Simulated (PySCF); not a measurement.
PySCF input:

```python
from pyscf import gto, scf, dft

mol = gto.M(
    atom='''
    C    -0.16649132    0.77560483    0.01113563
    O    -0.09158675   -0.73334912   -0.01012874
    H     0.83810554   -1.00422090   -0.01541851
    H     0.44817495    1.09642783    0.89008978
    H     0.44536144    1.12095706   -0.86045513
    ''',
    basis='def2-tzvpd',
    charge=-1,
    spin=0,
    verbose=4,
)

mf = dft.RKS(mol, xc='m06l').density_fit(auxbasis='def2-universal-jkfit')
mf.grids.level = 4
mf.conv_tol = 1e-9
mf.max_cycle = 100
mf.max_memory = 1500
mf.kernel()
if not mf.converged:
    mf = mf.newton()
    mf.kernel(mf.make_rdm1())
mf.analyze()
```

Task: Predict the final energy.

Result: -115.06501 Eh (M06-L/def2-TZVPD).
